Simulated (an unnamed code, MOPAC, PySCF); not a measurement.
Stepwise substitution at one centre (C F-H). Isolated molecules, 0 K electronic values unless said otherwise. Strings in code marks are SMILES.

Quantity: vertical ionisation energy (energy after one electron is removed minus that of the parent at the parent's geometry), in eV.

Level 1: frozen-core CCSD(T)/cc-pVTZ // B3LYP-D3(BJ)/def2-TZVP (unnamed code)
Level 2: PBE-D3(BJ)/def2-TZVP // B3LYP-D3(BJ)/def2-TZVP (PySCF)
Level 3: SVWN5/6-31G* // B3LYP-D3(BJ)/def2-TZVP (PySCF)
Level 4: minus the HOMO energy of PM6 // B3LYP-D3(BJ)/def2-TZVP (MOPAC)

```tsv
species	level 1	level 2	level 3	level 4
`FC(F)F`	14.81	13.68	13.45	14.33
```
